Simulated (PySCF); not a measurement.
**Core-level binding energies of `COCC[S-]`**

C₃H₇OS (charge -1).
Geometry (GFN2-xTB, Å), atoms numbered from 1 in this order:
```xyz
12
C3H7OS angstrom
C     -1.5292    0.0759   -0.5605
O     -1.0085   -0.1442    0.7341
C      0.3343   -0.5937    0.7044
C      1.3457    0.4554    0.2346
S      1.5516    0.5299   -1.5629
H     -2.4036    0.7190   -0.4514
H     -0.7820    0.5523   -1.2061
H     -1.8294   -0.8770   -1.0201
H      0.5474   -0.8827    1.7436
H      0.4180   -1.4875    0.0666
H      2.3206    0.2122    0.6812
H      1.0364    1.4397    0.6104
```

Level of theory: delta-SCF UKS SCAN, pcX-2 on the ionised atom, pcseg-1 elsewhere, spin-free X2C in PySCF. Binding energies are ΔSCF values: E(core-ionised, relaxed orbitals) − E(ground state) at a fixed geometry, referred to the vacuum level.

Problem. Give the core binding energies atom by atom.

Solution. 
```tsv
atom(s)	environment	level	binding energy (eV)	above the level's lowest (eV)	count
S5	thiolate sulfur	S 1s	2468.72	0.00	1
O2	ether oxygen	O 1s	533.86	0.00	1
C3	sp3 carbon bound to oxygen	C 1s	287.27	+1.61	1
C1	methoxy carbon	C 1s	287.22	+1.56	1
C4	sp3 carbon bound to sulfur	C 1s	285.66	0.00	1
```

The listed C 1s values span 1.61 eV, from C4 (bonded to S, C and 2 H) to C3 (bonded to O, C and 2 H). The widest gap between neighbouring values is 1.56 eV, between 285.66 and 287.22 eV. Summing the Pauling electronegativity differences to the bonded atoms, each weighted by its formal bond order, gives -0.67 for the lowest site and +0.19 for the highest; no listed site has a larger sum than the highest. The values 287.22 and 287.27 eV lie too close for their order to be trusted.

Problem. Which photon energy gives electrons from O 1s of O2 (atom 2) a kinetic energy of 20 eV, and what is their de Broglie wavelength?

Solution. hν = 533.86 + 20 = 553.86 eV, recoil neglected; λ = 12.264 Å/√(E/eV) = 2.74 Å.

Not every level is listed. The species carries charge -1, so core ionisation leaves a neutral species. The basis sets have no added diffuse functions. The structure is a single GFN2-xTB conformer in the gas phase; no vibrational or solvent corrections.

On one thread of an x86-64 server, shared host, this took 36 s wall.
